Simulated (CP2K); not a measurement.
# PM6 run of SiNH5 (Si(NH2)H3)

Aim: the energy difference between two shapes of SiNH5 (Si(NH2)H3) at PM6, from 2 runs. 

The results are computed with CP2K 2026.2.

2 further runs of the same task are left out: 1 that didn't finish, 1 set aside as unsound or not needed.

## (1) The structure to begin with

The species is SiNH5 (7 atoms), meant as a singlet with charge 0. SMILES: `[H][Si]([H])([H])N`. The shape is that of a GFN2-xTB optimisation.

Bond lengths: Si1–N2 1.723 Å, N2–H3 1.007 Å, N2–H4 1.007 Å, Si1–H5 1.460 Å, Si1–H6 1.461 Å, Si1–H7 1.472 Å. Angles: Si1–N2–H3 118.6°, Si1–N2–H4 118.6°, N2–Si1–H5 105.0°, N2–Si1–H6 105.1°, N2–Si1–H7 115.3°, H3–N2–H4 109.5°, H5–Si1–H6 113.3°, H5–Si1–H7 109.2°, H6–Si1–H7 109.1°.

## (2) Energy and forces at PM6

Contents of job.inp:

```
&GLOBAL
   PROJECT job
   RUN_TYPE ENERGY_FORCE
   PRINT_LEVEL MEDIUM
&END

&FORCE_EVAL
   METHOD QUICKSTEP
   &DFT
      &QS
         METHOD PM6
         EPS_DEFAULT 1.0E-10
         &SE
            &COULOMB
               CUTOFF [angstrom] 50
               RC_RANGE [angstrom] 0
            &END
            &EXCHANGE
               CUTOFF [angstrom] 50
               RC_RANGE [angstrom] 0
            &END
         &END
      &END
      # no periodic images
      &POISSON
         PERIODIC NONE
         POISSON_SOLVER ANALYTIC
      &END
      &SCF
         SCF_GUESS ATOMIC
         EPS_SCF 1.0E-06
         MAX_SCF 80
         ADDED_MOS 2
         &DIAGONALIZATION
            ALGORITHM STANDARD
         &END
         &MIXING
            METHOD DIRECT_P_MIXING
            ALPHA 0.4
         &END
      &END
      &PRINT
         &MOMENTS
            PERIODIC F
            REFERENCE COM
            MAX_MOMENT 1
         &END
         &MO ON
            ENERGIES T
            OCCUPATION_NUMBERS T
            NDIGITS 6
            &EACH
               QS_SCF 0
            &END
            ADD_LAST NUMERIC
         &END
         &HIRSHFELD OFF
         &END
      &END
   &END
   &SUBSYS
      # box in angstrom
      &CELL
         ABC 14.2 14.4 14.7
         PERIODIC NONE
      &END
      &COORD
         Si     6.787265     7.227560     6.470870
         N      6.878615     7.403870     8.182420
         H      7.495635     6.796990     8.697650
         H      6.024295     7.532580     8.699710
         H      8.175705     7.215260     6.018320
         H      6.040035     8.394530     6.007760
         H      6.114135     6.005470     6.000290
      &END
   &END
   &PRINT
      &FORCES ON
      &END
   &END
&END
```

The run is started by

```bash
$ OMP_NUM_THREADS=1 cp2k.psmp -i job.inp > job.out 2>&1
```

The program printed:

```text
CP2K| version string:                                       CP2K version 2026.2
[...]
 GLOBAL| Method name                                                        CP2K
[...]
 GLOBAL| Run type                                                   ENERGY_FORCE
[...]
                             - Atoms:                                          7
[...]
                             - Spherical basis functions:                     18
[...]
 Number of electrons:                                                         14
[...]
     1 P_Mix/Diag. 0.40E+00    0.0     0.76103636        -8.0813080218 -8.08E+00
[...]
    15 DIIS/Diag.  0.25E-06    0.0     0.00000063       -11.7900013171 -3.01E-11
  *** SCF run converged in    15 steps ***
  Core-core repulsion energy [eV]:                            474.81838148855161
  Core Hamiltonian energy [eV]:                              -500.87763344010739
  Two-electron integral energy [eV]:                         -589.52599911247762
  Electronic energy [eV]:                                    -795.64063299634620
  Total energy [eV]:                                         -320.82225150779453
  Atomic reference energy [eV]:                               320.51166217728581
  Heat of formation [kcal/mol]:                                -7.16236067974638
[...]
 SE_DIPOLE| Moment [Debye]          0.55375930       1.09206482      -1.19649296
 SE_DIPOLE| Derivative [a.u.]       0.00000000       0.00000000       0.00000000
 ENERGY| Total FORCE_EVAL ( QS ) energy [hartree]            -11.790001317059872
 FORCES| Atomic forces [hartree/bohr]
 FORCES|   Atom     x               y               z               |f|
 FORCES|      1  2.33315593E-03  5.08341158E-03 -1.08987643E-02   1.22502144E-02
 FORCES|      2 -8.62168303E-03 -1.72298070E-02  1.48271853E-03   1.93235122E-02
 FORCES|      3  5.08974962E-03  3.85255407E-03  8.62274019E-03   1.07284376E-02
 FORCES|      4 -2.55637535E-05  6.53682730E-03  8.79829636E-03   1.09608751E-02
 FORCES|      5  2.51719001E-03 -7.27881092E-04 -4.49978487E-03   5.20712207E-03
 FORCES|      6 -1.86266348E-03  1.41414621E-03 -4.49637484E-03   5.06820594E-03
 FORCES|      7  5.69814702E-04  1.07074894E-03  9.91168880E-04   1.56639964E-03
 FORCES| Sum    -2.35922393E-16 -7.63278329E-17 -2.77555756E-17
 FORCES| Total atomic force                                       2.49510892E-16
[...]
```

It took 1 s on 1 thread of Intel Xeon Platinum 8488C (Sapphire Rapids), shared host; peak memory 0.19 GiB.

## (3) The distorted shape, same level

Contents of job.inp:

```
&GLOBAL
  PROJECT job
  RUN_TYPE ENERGY_FORCE
  PRINT_LEVEL MEDIUM
&END GLOBAL
&FORCE_EVAL
  METHOD QUICKSTEP
  &DFT
    &QS
      METHOD PM6
      EPS_DEFAULT 1.0E-10
      &SE
        &COULOMB
          CUTOFF [angstrom] 50
          RC_RANGE [angstrom] 0
        &END COULOMB
        &EXCHANGE
          CUTOFF [angstrom] 50
          RC_RANGE [angstrom] 0
        &END EXCHANGE
      &END SE
    &END QS
    &POISSON
      PERIODIC NONE
      POISSON_SOLVER ANALYTIC
    &END POISSON
    &SCF
      SCF_GUESS ATOMIC
      EPS_SCF 1.0E-06
      MAX_SCF 80
      ADDED_MOS 2
      &DIAGONALIZATION
        ALGORITHM STANDARD
      &END DIAGONALIZATION
      &MIXING
        METHOD DIRECT_P_MIXING
        ALPHA 0.4
      &END MIXING
    &END SCF
    &PRINT
      &MOMENTS
        PERIODIC F
        REFERENCE COM
        MAX_MOMENT 1
      &END MOMENTS
      &MO ON
        ENERGIES T
        OCCUPATION_NUMBERS T
        NDIGITS 6
        &EACH
          QS_SCF 0
        &END EACH
        ADD_LAST NUMERIC
      &END MO
      &HIRSHFELD OFF
      &END HIRSHFELD
    &END PRINT
  &END DFT
  &SUBSYS
    &CELL
      ABC 14.2 14.3 14.9
      PERIODIC NONE
    &END CELL
    &COORD
      Si     6.908490     7.254452     6.562745
      N      6.961567     7.368796     8.285841
      H      7.543341     6.772399     8.813264
      H      5.992274     7.483362     8.910951
      H      8.207726     7.227444     6.086519
      H      6.132395     8.316251     5.989049
      H      6.023144     5.983749     6.041325
    &END COORD
  &END SUBSYS
  &PRINT
    &FORCES ON
    &END FORCES
  &END PRINT
&END FORCE_EVAL
```

The run is started by

```bash
$ OMP_NUM_THREADS=1 cp2k.psmp -i job.inp > job.out 2>&1
```

The program printed:

```text
CP2K| version string:                                       CP2K version 2026.2
[...]
 GLOBAL| Method name                                                        CP2K
[...]
 GLOBAL| Run type                                                   ENERGY_FORCE
[...]
                             - Atoms:                                          7
[...]
                             - Spherical basis functions:                     18
[...]
 Number of electrons:                                                         14
[...]
     1 P_Mix/Diag. 0.40E+00    0.0     0.73349238        -8.1600508946 -8.16E+00
[...]
    15 DIIS/Diag.  0.30E-06    0.0     0.00000083       -11.7706792055 -2.65E-11
  *** SCF run converged in    15 steps ***
  Core-core repulsion energy [eV]:                            465.99692321521502
  Core Hamiltonian energy [eV]:                              -500.02001329598340
  Two-electron integral energy [eV]:                         -572.54676006370005
  Electronic energy [eV]:                                    -786.29339332783343
  Total energy [eV]:                                         -320.29647011261835
  Atomic reference energy [eV]:                               320.51166217728581
  Heat of formation [kcal/mol]:                                 4.96244729348275
[...]
 SE_DIPOLE| Moment [Debye]          0.46075950       0.92581099      -1.53781219
 SE_DIPOLE| Derivative [a.u.]       0.00000000       0.00000000       0.00000000
 ENERGY| Total FORCE_EVAL ( QS ) energy [hartree]            -11.770679205478292
 FORCES| Atomic forces [hartree/bohr]
 FORCES|   Atom     x               y               z               |f|
 FORCES|      1 -5.32098056E-02 -3.65250758E-02 -9.90159552E-03   6.52947637E-02
 FORCES|      2 -6.30814406E-02 -1.55620735E-03  2.88422827E-02   6.93798761E-02
 FORCES|      3  1.17573774E-02 -2.34115983E-03  1.15844282E-02   1.66708107E-02
 FORCES|      4  5.20246789E-02 -9.40450523E-04 -3.40092139E-02   6.21617109E-02
 FORCES|      5  2.61254874E-02 -2.50144375E-03 -1.04627412E-02   2.82536239E-02
 FORCES|      6 -2.65452835E-03  1.27912286E-02 -2.14222560E-03   1.32382469E-02
 FORCES|      7  2.90382308E-02  3.10731087E-02  1.60890653E-02   4.54710342E-02
 FORCES| Sum     0.00000000E+00 -2.01227923E-16  8.32667268E-17
 FORCES| Total atomic force                                       2.17775170E-16
[...]
```

It took 1 s on 1 thread of Intel Xeon Platinum 8488C (Sapphire Rapids), shared host; peak memory 0.19 GiB.

## (4) Results

At PM6:

| quantity | value |
| --- | --- |
| first shape: total energy | -11.79000 Eh |
| first shape: dipole moment | 1.71 D |
| first shape: HOMO energy | -10.06 eV |
| first shape: LUMO energy | 0.17 eV |
| first shape: HOMO–LUMO gap | 10.23 eV |
| first shape: heat of formation at this unrelaxed shape | -7.2 kcal/mol |
| first shape: largest force on an atom | 0.994 eV/Å |
| distorted shape: total energy | -11.77068 Eh |
| distorted shape: dipole moment | 1.85 D |
| distorted shape: HOMO energy | -9.79 eV |
| distorted shape: LUMO energy | 0.20 eV |
| distorted shape: HOMO–LUMO gap | 9.99 eV |
| distorted shape: heat of formation at this unrelaxed shape | 5.0 kcal/mol |
| distorted shape: largest force on an atom | 3.568 eV/Å |
| energy change with the atoms displaced | 0.526 eV |

**Reading.** With the atoms displaced the energy rises by 0.53 eV (12.1 kcal/mol). The first shape isn't relaxed at this level, so the change isn't measured from a minimum. The largest force (first shape) is 0.99 eV/Å: the shape isn't a stationary point for this species at this level.
